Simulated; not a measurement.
One arrangement of a pair

The pair of CH$_{2}$O (SMILES C=O, atoms 1–4) and CO$_{2}$ (SMILES O=C=O, atoms 5–7), both closed shells, in one local arrangement (a lower one may exist), relaxed at PBE0-D4/def2-TZVP:

C1  (0.003, 0.025, -1.501)
O2  (-0.905, -0.146, -0.738)
H3  (-0.151, 0.017, -2.598)
H4  (1.036, 0.200, -1.147)
O5  (-1.041, -0.221, 2.449)
C6  (-0.001, -0.033, 1.983)
O7  (1.058, 0.158, 1.552)
(Å)

Computed with an electronic-structure code (basis: def2-TZVPPD, with def2-QZVPPD for the basis limit); correlated methods freeze the cores. B3LYP uses VWN-RPA correlation. Extrapolation: Hartree–Fock as exp(−7.88 √X), correlation as X^−2.97. Interaction energies count from these two fragments, frozen as in the pair, with the counterpoise correction; negative means bound.

What is the interaction energy by CCSD(T) at an estimated basis limit (MP2 extrapolated from triple and quadruple zeta, plus CCSD(T) − MP2 in triple zeta)? (To be estimated.)

By the calculation: -2.91 kcal/mol. Hartree–Fock alone gives -1.64 kcal/mol at the basis limit. It counts from the two fragments frozen as in the pair.

The same quantity by other methods in triple zeta, and each one's difference from that estimate:
```
   method  E_int (kcal/mol)  difference
   PBE-D4             -2.74        0.16
revPBE-D4             -2.43        0.47
  BLYP-D4             -2.64        0.26
r2SCAN-D4             -3.02       -0.12
   B97M-V             -2.91        0.00
  PBE0-D4             -2.83        0.08
 B3LYP-D4             -2.94       -0.03
 HSE06-D4             -2.80        0.10
  wB97X-V             -3.03       -0.13
  wB97M-V             -3.03       -0.12
   B2PLYP             -2.04        0.87
       HF             -1.62        1.28
      MP2             -2.46        0.45
     CCSD             -2.41        0.50
  CCSD(T)             -2.60        0.31
```
Differences are method less estimate.

Which atoms make the shortest contact between the fragments?

H4 and O7, 2.70 Å apart.

Basis-set superposition shift (counterpoise-corrected less uncorrected): CCSD(T) 0.43; MP2 0.42; HF 0.03; PBE0-D4 0.04; wB97M-V 0.04 kcal/mol.

No T1 diagnostic of these runs exceeds 0.019.

For scale, one of the runs: CCSD(T)/def2-TZVPPD, 228 basis functions, launched by `dft run in.yaml --threads 4 --pin off --events-out ev --progress --plain --max-ram 9574MiB`. Time: 88 s of wall clock on 4 CPU threads of an Arm Neoverse V2; the host was shared. Peak host memory: 4.1 GiB.
